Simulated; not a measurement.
One change: `N=CC1CO1` becomes `ClC1CO1`.

PBE0-D4/def2-TZVP geometries, multiplicity 1. Each molecule was computed in one conformer, which needn't be the lowest.

```csv
property,`N=CC1CO1`
"ideal-gas entropy at 298 K and 1 bar (rigid rotor, harmonic PBE0-D4/def2-TZVP) / J/(mol·K)",297
HOMO–LUMO gap (PBE0/def2-TZVPP) / eV,7.29
LUMO energy (B3LYP/def2-TZVPP) / eV,-0.86
HOMO energy (PBE0/def2-TZVPP) / eV,-7.88
HOMO–LUMO gap (B3LYP/def2-TZVPP) / eV,6.79
HOMO energy (B3LYP/def2-TZVPP) / eV,-7.65
```

Task: Give the same properties after the change, and the shifts. (An estimate is asked.)

Result: the program gave:
| property | `ClC1CO1` | shift |
| --- | --- | --- |
| ideal-gas entropy at 298 K and 1 bar (rigid rotor, harmonic PBE0-D4/def2-TZVP) / J/(mol·K) | 279 | -18 |
| HOMO–LUMO gap (PBE0/def2-TZVPP) / eV | 9.20 | 1.91 |
| LUMO energy (B3LYP/def2-TZVPP) / eV | 0.53 | 1.39 |
| HOMO energy (PBE0/def2-TZVPP) / eV | -8.35 | -0.47 |
| HOMO–LUMO gap (B3LYP/def2-TZVPP) / eV | 8.63 | 1.84 |
| HOMO energy (B3LYP/def2-TZVPP) / eV | -8.10 | -0.45 |

With PBE0 the HOMO falls by 0.47 eV and the LUMO rises by 1.44 eV, so the gap widens by about 1.91 eV. PBE moves the HOMO by -0.55 eV and ωB97M-V by -0.34 eV. The zero-point energy changes by -81.9 kJ/mol with -9 modes.

B3LYP here is the variant with VWN-RPA as its local correlation; programs differ in this.

Positive LUMOs are unbound, so they and the gaps depend on the basis.

Wall-clock times of runs on species here (7 to 10 atoms): PBE0-D4/def2-TZVPP single point (2 runs), 1.3 to 1.5 s each; B97M-V/def2-TZVPP single point (2 runs), 3.9 to 4.5 s each; PBE0-D4/def2-TZVP relaxation (2 runs), 11 to 13 s each; PBE0-D4/def2-TZVP vibrational analysis (2 runs), 45 to 70 s each. They ran on 2 to 4 threads of AMD EPYC 9B45 (where recorded). Some hosts were shared, so the times are rough. The program was a development build.
